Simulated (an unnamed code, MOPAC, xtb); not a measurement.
Stepwise substitution at one centre (B F-I). Isolated molecules, 0 K electronic values unless said otherwise. Strings in code marks are SMILES.

Quantity: redistribution energy (mixed species minus the weighted end members), in kcal/mol. Semi-empirical values (MOPAC) are differences of heats of formation.

Level 1: frozen-core MP2/def2-TZVPP // B3LYP-D3(BJ)/def2-TZVP (unnamed code)
Level 2: HF/def2-TZVPP // B3LYP-D3(BJ)/def2-TZVP (unnamed code)
Level 3: GFN2-xTB (xtb)
Level 4: PM7 // B3LYP-D3(BJ)/def2-TZVP (MOPAC)

```json
[
 {"species": "2 of 3 F replaced by I: `IB(F)I`", "level 2": "2.01", "level 3": "-3.50", "level 4": "5.45"},
 {"species": "1 of 3 F replaced by I: `IB(F)F`", "level 2": "1.39", "level 3": "-3.82", "level 4": "4.61"}
]
```

What does level 1 give for each?


- 2 of 3 F replaced by I: `IB(F)I`: 4.82
- 1 of 3 F replaced by I: `IB(F)F`: 3.88
